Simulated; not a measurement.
Candidate structures of CdSe, relaxed level by level: CdSe (Fm-3m, No. 225, 2 atoms in the cell; start mp-1055; high-pressure phase); CdSe (model structure, started from the BN type, Pm-3n, No. 223, 12 atoms in the cell); CdSe (model structure, started from the BeO type, P4₂/mnm, No. 136, 8 atoms in the cell); wurtzite CdSe; zinc-blende CdSe. Levels: LDA (PAW), PBE (PAW), r²SCAN (PAW), r²SCAN+rVV10 (plane waves, PAW).

Problem. Rank the structures in energy at 0 K, level by level.

Solution. Lowest: LDA, zinc-blende CdSe (within 10 meV/atom of wurtzite CdSe, too close to call); PBE, zinc-blende CdSe (within 10 meV/atom of wurtzite CdSe, too close to call); r²SCAN, wurtzite CdSe (within 10 meV/atom of zinc-blende CdSe, too close to call); r²SCAN+rVV10, wurtzite CdSe (within 10 meV/atom of zinc-blende CdSe, too close to call). Energies above the lowest of these candidates, meV/atom:

```csv
structure,LDA,PBE,r²SCAN,r²SCAN+rVV10
wurtzite CdSe,1,1,0,0
zinc-blende CdSe,0,0,0,0
"CdSe (model structure, started from the BeO type, P4₂/mnm, No. 136, 8 atoms in the cell)",47,31,40,48
"CdSe (Fm-3m, No. 225, 2 atoms in the cell; start mp-1055; high-pressure phase)",81,147,104,59
"CdSe (model structure, started from the BN type, Pm-3n, No. 223, 12 atoms in the cell)",115,72,106,139
```

Started from a measured cell: zinc-blende CdSe; wurtzite CdSe.

Static-lattice energies; unlike cells have unlike k meshes, which leaves some meV/atom of uncertainty, and other structures than these can lie lower.

Note: the relaxation could not lower the start's symmetry, so the cell can be a saddle point above a distorted one.

A model structure was made by putting elements into a prototype or built by hand; it is no filed structure, need not be a known phase, and can be a saddle point held by its symmetry.

A start named mp-… is a Materials Project structure, which need not be a measured phase.
